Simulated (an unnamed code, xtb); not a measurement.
Relative energy of two isomers of C4H8Cl

We compare I, `C[C](C)CCl`, a doublet, with II, `CC[C](C)Cl`, a doublet. Both are isolated molecules in the gas phase, relaxed with r2SCAN-D4/def2-SVP; the shapes shown needn't be the lowest conformers.

I (Å):

```xyz
13

C    -0.5205   -0.8767   -1.0896
C    -0.6639   -0.6387    0.3756
C    -1.9863   -0.8761    1.0229
C     0.2961    0.2468    1.0415
Cl   -0.1603    2.0460    0.7240
H    -0.9613   -0.0353   -1.6631
H     0.5355   -0.9484   -1.3955
H    -1.0441   -1.7917   -1.4096
H    -1.9029   -0.9486    2.1191
H    -2.6771   -0.0339    0.8116
H    -2.4701   -1.7904    0.6439
H     1.3198    0.1608    0.6530
H     0.2903    0.1614    2.1364
```

II (Å):

```json
{"atom": "C", "x (Å)": "-1.2783", "y (Å)": "-1.6420", "z (Å)": "0.4846"}
{"atom": "C", "x (Å)": "-0.0869", "y (Å)": "-1.1866", "z (Å)": "1.3413"}
{"atom": "C", "x (Å)": "0.1363", "y (Å)": "0.2887", "z (Å)": "1.3281"}
{"atom": "C", "x (Å)": "0.8431", "y (Å)": "1.0073", "z (Å)": "0.2362"}
{"atom": "Cl", "x (Å)": "-1.0445", "y (Å)": "1.2340", "z (Å)": "2.2097"}
{"atom": "H", "x (Å)": "-1.4071", "y (Å)": "-2.7344", "z (Å)": "0.5364"}
{"atom": "H", "x (Å)": "-1.1389", "y (Å)": "-1.3663", "z (Å)": "-0.5730"}
{"atom": "H", "x (Å)": "-2.2071", "y (Å)": "-1.1690", "z (Å)": "0.8390"}
{"atom": "H", "x (Å)": "-0.2373", "y (Å)": "-1.5218", "z (Å)": "2.3826"}
{"atom": "H", "x (Å)": "0.8382", "y (Å)": "-1.6716", "z (Å)": "0.9809"}
{"atom": "H", "x (Å)": "0.1790", "y (Å)": "1.2151", "z (Å)": "-0.6280"}
{"atom": "H", "x (Å)": "1.6868", "y (Å)": "0.4019", "z (Å)": "-0.1324"}
{"atom": "H", "x (Å)": "1.2316", "y (Å)": "1.9790", "z (Å)": "0.5799"}
```

Quicker runs give these differences E(II) − E(I): GFN2-xTB −0.78 kcal/mol; HF/STO-3G −4.86 kcal/mol (at GFN2-xTB geometries); r2SCAN-D4/def2-SVP//GFN2-xTB −0.27 kcal/mol.

Estimate E(II) − E(I) at the level CCSD(T)/def2-SVP + ΔMP2/def2-TZVPP.

Too close to call at this level: CCSD(T)/def2-SVP + ΔMP2/def2-TZVPP gives E(II) − E(I) = −0.13 kcal/mol.

Level by level:

```csv
level,geometry,E(II) − E(I) (kcal/mol),departure from the last row (kcal/mol),"job, with rough time for the two"
GFN2-xTB,GFN2-xTB,−0.78,−0.65,optimisation
HF/STO-3G,GFN2-xTB,−4.86,−4.73,"single point, 1.2 s"
r2SCAN-D4/def2-SVP//GFN2-xTB,GFN2-xTB,−0.27,−0.13,"single point, 11 s"
r2SCAN-D4/def2-SVP,r2SCAN-D4/def2-SVP,+0.23,+0.36,"optimisation, 3.9 min"
HF/def2-SVP,r2SCAN-D4/def2-SVP,−0.05,+0.08,part of the CCSD(T) run
MP2/def2-SVP,r2SCAN-D4/def2-SVP,−1.79,−1.65,part of the CCSD(T) run
CCSD(T)/def2-SVP,r2SCAN-D4/def2-SVP,−1.27,−1.14,single point
CCSD(T)/def2-SVP + ΔMP2/def2-TZVPP,r2SCAN-D4/def2-SVP,−0.13,,"single point, 3.9 min"
```

As drawn, both hold the same kinds of bond in the same numbers.

The largest departure from CCSD(T)/def2-SVP + ΔMP2/def2-TZVPP is that of HF/STO-3G, 4.73 kcal/mol. The last row adds to CCSD(T) the change of the MP2 difference between the two basis sets, here +1.14 kcal/mol.

With harmonic frequencies from r2SCAN-D4/def2-SVP (ideal gas, rigid rotor, one conformer each, 298.15 K, 1 atm): on the last row, ΔE + ΔZPE = +0.33, ΔH = +0.15, ΔG = +0.69 kcal/mol.

Open shells are spin-unrestricted. The correlated steps freeze 9 core orbitals. Mirror images aren't counted in ΔG. Codes used: unnamed code, xtb 6.7.1; the last row on 2 threads of Intel(R) Xeon(R) Processor @ 2.50GHz (Skylake/Cascade Lake) on a shared host.
